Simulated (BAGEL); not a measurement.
# Si2H5Cl (SMILES [SiH3][SiH2]Cl), step by step

Aim: a single-point energy (HF/6-31G*), then the energy (NEVPT2(2,2)/6-31G*), then a single-point energy (CASPT2(2,2)/6-31G*) of Si2H5Cl. 

The results are computed with BAGEL 1.2.2.

1 further run of the same task is left out (set aside as unsound or not needed).

## 1. The system as given

Si2H5Cl has 8 atoms, charge 0, and is taken as a singlet. As SMILES, `[SiH3][SiH2]Cl`. One bond was lengthened or shortened from a relaxed shape.

Bond lengths: Si1–Si2 2.338 Å, Si2–Cl3 2.374 Å, Si1–H4 1.488 Å, Si1–H5 1.486 Å, Si1–H6 1.486 Å, Si2–H7 1.485 Å, Si2–H8 1.485 Å. Some angles: Si1–Si2–Cl3 108.7°, Si1–Si2–H7 111.9°, Si1–Si2–H8 111.8°, Cl3–Si2–H7 107.7°, Cl3–Si2–H8 107.7°, Si2–Si1–H4 109.6°, Si2–Si1–H5 109.6°, Si2–Si1–H6 109.6°, H7–Si2–H8 108.8°, H4–Si1–H5 109.3°.

## 2. The energy at HF/6-31G(d) (density fitting with svp-jkfit, spherical functions) (run 1)

job.json

```json
{ "bagel" : [

{
  "title" : "molecule",
  "basis" : "6-31gs.json",
  "df_basis" : "svp-jkfit",
  "geometry" : [
    { "atom" : "Si", "xyz" : [    -1.86183566,     1.47192847,    -0.90256721 ] },
    { "atom" : "Si", "xyz" : [     0.55682481,    -1.96850692,     0.45085464 ] },
    { "atom" : "Cl", "xyz" : [     4.59505804,    -0.47791174,     1.71587132 ] },
    { "atom" : "H", "xyz" : [    -4.40635188,     0.58054465,    -1.70135445 ] },
    { "atom" : "H", "xyz" : [    -0.59156176,     2.71706901,    -3.07518534 ] },
    { "atom" : "H", "xyz" : [    -2.14151512,     3.31233274,     1.19956413 ] },
    { "atom" : "H", "xyz" : [    -0.60573470,    -3.26107959,     2.65333044 ] },
    { "atom" : "H", "xyz" : [     0.94195099,    -3.84330421,    -1.60100999 ] }
  ]
},

{
  "title" : "hf"
},

{
  "title" : "print",
  "file" : "orbitals.molden",
  "orbitals" : true
}

]}
```

The basis set 6-31G* is read from a file made from the Basis Set Exchange's data (not shown).

Command:

```bash
$ BAGEL_NUM_THREADS=1 BAGEL job.json > job.out
```

The program printed:

```text
* using 1 threads per process

  ===============================================================
  ===============================================================

  *** Geometry ***

  { "atom" : "Si", "xyz" : [     -1.861836,      1.471928,     -0.902567 ] },
  { "atom" : "Si", "xyz" : [      0.556825,     -1.968507,      0.450855 ] },
  { "atom" : "Cl", "xyz" : [      4.595058,     -0.477912,      1.715871 ] },
  { "atom" : "H", "xyz" : [     -4.406352,      0.580545,     -1.701354 ] },
  { "atom" : "H", "xyz" : [     -0.591562,      2.717069,     -3.075185 ] },
  { "atom" : "H", "xyz" : [     -2.141515,      3.312333,      1.199564 ] },
  { "atom" : "H", "xyz" : [     -0.605735,     -3.261080,      2.653330 ] },
  { "atom" : "H", "xyz" : [      0.941951,     -3.843304,     -1.601010 ] },

  Number of auxiliary basis functions:      474

  Since a DF basis is specified, we compute 2- and 3-index integrals:
    o Being stored without compression. Storage requirement is 0.016 GB

  Number of basis functions:       64
  Number of electrons      :       50

    * METHOD: MOLECULE                             0.24

  *** RHF ***

  === Nuclear Repulsion ===
   180.4175168597

      * DIIS with orbital gradients will be used.

  === RHF iteration (6-31gs.json) ===
      0      -1040.15434625          0.01079906           0.06
      1      -1040.22703409          0.00406323           0.06
      2      -1040.23754438          0.00119979           0.06
      3      -1040.23857343          0.00011854           0.06
      4      -1040.23858529          0.00002933           0.06
      5      -1040.23858627          0.00000802           0.06
      6      -1040.23858637          0.00000244           0.06
      7      -1040.23858638          0.00000064           0.06
      8      -1040.23858638          0.00000017           0.05
      9      -1040.23858638          0.00000005           0.06
     10      -1040.23858638          0.00000002           0.06
     11      -1040.23858638          0.00000001           0.06
    * SCF iteration converged.

    * Permanent dipole moment:
           (    1.386389,     0.297688,     0.463093) a.u.

    * METHOD: HF                                   0.83

    * METHOD: PRINT                                0.01

  ===============================================================
```

Run time: 1.2 s. Hardware: 1 thread of Arm Neoverse V1, shared host; peak memory 0.14 GiB.

## 3. The energy at NEVPT2(2,2)/6-31G(d) (density fitting with svp-jkfit, spherical functions) (run 2)

input.json

```json
{ "bagel" : [

{
  "title" : "molecule",
  "basis" : "6-31gs.json",
  "df_basis" : "svp-jkfit",
  "angstrom" : "false",
  "geometry" : [
    { "atom" : "Si", "xyz" : [    -1.86183566,     1.47192847,    -0.90256721 ] },
    { "atom" : "Si", "xyz" : [     0.55682481,    -1.96850692,     0.45085464 ] },
    { "atom" : "Cl", "xyz" : [     4.59505804,    -0.47791174,     1.71587132 ] },
    { "atom" : "H", "xyz" : [    -4.40635188,     0.58054465,    -1.70135445 ] },
    { "atom" : "H", "xyz" : [    -0.59156176,     2.71706901,    -3.07518534 ] },
    { "atom" : "H", "xyz" : [    -2.14151512,     3.31233274,     1.19956413 ] },
    { "atom" : "H", "xyz" : [    -0.60573470,    -3.26107959,     2.65333044 ] },
    { "atom" : "H", "xyz" : [     0.94195099,    -3.84330421,    -1.60100999 ] }
  ]
},

{
  "title" : "hf"
},

{
  "title" : "casscf",
  "nstate" : 1,
  "nact" : 2,
  "nclosed" : 24,
  "active" : [16, 26],
  "maxiter" : 200,
  "natocc" : "true"
},

{
  "title" : "nevpt2",
  "nstate" : 1,
  "nact" : 2,
  "nclosed" : 24,
  "active" : [16, 26],
  "maxiter" : 200,
  "natocc" : "true",
  "ncore" : 15
},

{
  "title" : "print",
  "file" : "orbitals.molden",
  "orbitals" : "true"
}

]}
```

The basis set 6-31G* is read from a file made from the Basis Set Exchange's data (not shown).

Command:

```bash
$ BAGEL_NUM_THREADS=1 BAGEL input.json > input.out
```

The program printed:

```text
* using 1 threads per process

  ===============================================================
  ===============================================================

  *** Geometry ***

  { "atom" : "Si", "xyz" : [     -1.861836,      1.471928,     -0.902567 ] },
  { "atom" : "Si", "xyz" : [      0.556825,     -1.968507,      0.450855 ] },
  { "atom" : "Cl", "xyz" : [      4.595058,     -0.477912,      1.715871 ] },
[... 4 lines of this table left out ...]
  { "atom" : "H", "xyz" : [      0.941951,     -3.843304,     -1.601010 ] },

  Number of auxiliary basis functions:      474

  Since a DF basis is specified, we compute 2- and 3-index integrals:
    o Being stored without compression. Storage requirement is 0.016 GB

[... 18 lines left out ...]
    * SCF iteration converged.
[... 1 line left out ...]
    * Permanent dipole moment:
[... 27 lines left out ...]
    * Second-order optimization converged. *
[... 1 line left out ...]
     guess   0:   closed 1.                   open ..

  === FCI iteration ===

      0  0     -1040.23797209     5.75e-02      0.00
      1  0     -1040.25158431     6.99e-03      0.00
      2  0 *   -1040.25194809     8.46e-16      0.00

     * ci vector, state   0, <S^2> = 0.0000
       2.     0.9926184478
       .2    -0.1212790877

    * METHOD: CASSCF                               4.71

    * freezing 15 orbitals

  === DF-NEVPT2 calculation ===

    * 3-index integral transformation done
    * assembly done

      NEVPT2 correlation energy:   -0.2686413179      0.06

          (+0)     -0.1931930591
          (+0)'    -0.0227690680
          (+1)     -0.0117769825
          (+1)'    -0.0000000000
          (+2)     -0.0008678218
          (-1)     -0.0352859480
          (-1)'     0.0000000000
          (-2)     -0.0047484385

      NEVPT2 total energy:       -1040.5205894109

    * METHOD: NEVPT2                               0.18

    * METHOD: PRINT                                0.01

  ===============================================================
```

Wall time 6.3 s (1 thread of Arm Neoverse V1, shared host); peak memory 0.14 GiB.

## 4. The energy at CASPT2(2,2)/6-31G(d) (density fitting with svp-jkfit, spherical functions) (run 3)

input.json

```json
{ "bagel" : [

{
  "title" : "molecule",
  "basis" : "6-31gs.json",
  "df_basis" : "svp-jkfit",
  "geometry" : [
    { "atom" : "Si", "xyz" : [ -1.86183566,  1.47192847, -0.90256721 ] },
    { "atom" : "Si", "xyz" : [  0.55682481, -1.96850692,  0.45085464 ] },
    { "atom" : "Cl", "xyz" : [  4.59505804, -0.47791174,  1.71587132 ] },
    { "atom" : "H", "xyz" : [ -4.40635188,  0.58054465, -1.70135445 ] },
    { "atom" : "H", "xyz" : [ -0.59156176,  2.71706901, -3.07518534 ] },
    { "atom" : "H", "xyz" : [ -2.14151512,  3.31233274,  1.19956413 ] },
    { "atom" : "H", "xyz" : [ -0.60573470, -3.26107959,  2.65333044 ] },
    { "atom" : "H", "xyz" : [  0.94195099, -3.84330421, -1.60100999 ] }
  ]
},
{
  "title" : "hf",
  "charge" : 0
},
{
  "title" : "casscf",
  "nstate" : 1,
  "nact" : 2,
  "nclosed" : 24,
  "charge" : 0,
  "active" : [16, 26],
  "maxiter" : 200,
  "natocc" : "true"
},
{
  "title" : "print",
  "file" : "orbitals.molden",
  "orbitals" : "true"
},
{
  "title" : "smith",
  "method" : "caspt2",
  "ms" : "true",
  "xms" : "true",
  "sssr" : "true",
  "shift" : 0.2,
  "shift_imag" : "true",
  "ncore" : 15
}

]}
```

The basis set 6-31G* is read from a file made from the Basis Set Exchange's data (not shown).

Command:

```bash
$ BAGEL_NUM_THREADS=1 BAGEL input.json > input.out
```

The program printed:

```text
* using 1 threads per process

  ===============================================================
  ===============================================================

  *** Geometry ***

  { "atom" : "Si", "xyz" : [     -1.861836,      1.471928,     -0.902567 ] },
  { "atom" : "Si", "xyz" : [      0.556825,     -1.968507,      0.450855 ] },
  { "atom" : "Cl", "xyz" : [      4.595058,     -0.477912,      1.715871 ] },
[... 4 lines of this table left out ...]
  { "atom" : "H", "xyz" : [      0.941951,     -3.843304,     -1.601010 ] },

  Number of auxiliary basis functions:      474

  Since a DF basis is specified, we compute 2- and 3-index integrals:
    o Being stored without compression. Storage requirement is 0.016 GB

[... 18 lines left out ...]
    * SCF iteration converged.
[... 1 line left out ...]
    * Permanent dipole moment:
[... 27 lines left out ...]
    * Second-order optimization converged. *
[... 9 lines left out ...]
     * ci vector, state   0, <S^2> = 0.0000
[... 16 lines left out ...]
    * Zeroth order energy : state  0       -1.0115389000
[... 4 lines left out ...]
       #      aibj      arbs      arbi      airj      risj      airs      arst      rist         Etot      error   time
[... 2 lines left out ...]
       0  -0.19223  -0.00560  -0.03546  -0.01224  -0.00111  -0.01946  -0.00000  -0.00000   -0.2661080  0.0018084   0.03
       1  -0.19240  -0.00563  -0.03558  -0.01242  -0.00117  -0.01982  -0.00000  -0.00000   -0.2670252  0.0002731   0.02
       2  -0.19241  -0.00564  -0.03557  -0.01243  -0.00117  -0.01983  -0.00000  -0.00000   -0.2670532  0.0000529   0.02
       3  -0.19242  -0.00564  -0.03557  -0.01242  -0.00118  -0.01984  -0.00000  -0.00000   -0.2670539  0.0000104   0.02
       4  -0.19242  -0.00564  -0.03557  -0.01242  -0.00118  -0.01984  -0.00000  -0.00000   -0.2670540  0.0000020   0.03
       5  -0.19242  -0.00564  -0.03557  -0.01242  -0.00118  -0.01984  -0.00000  -0.00000   -0.2670540  0.0000003   0.03

      ------------------------------------------------------------------------------------------------------------------

    * CASPT2 energy : state  0    -1040.5211539022
        w/o shift correction      -1040.5190020715
        reference weight              0.8977100411

    * METHOD: SMITH                                0.29

  ===============================================================
```

Run time: 6.6 s. Hardware: 1 thread of Arm Neoverse V1, shared host; peak memory 0.14 GiB.

## 5. Summary of results

```
                               quantity           value
         run 1, HF/6-31G*: total energy  -1040.23859 Eh
        run 1, HF/6-31G*: dipole moment          3.79 D
          run 1, HF/6-31G*: HOMO energy       -11.30 eV
          run 1, HF/6-31G*: LUMO energy         1.66 eV
        run 1, HF/6-31G*: HOMO–LUMO gap        12.96 eV
run 2, NEVPT2(2,2)/6-31G*: total energy  -1040.52059 Eh
run 3, CASPT2(2,2)/6-31G*: total energy  -1040.52115 Eh
```
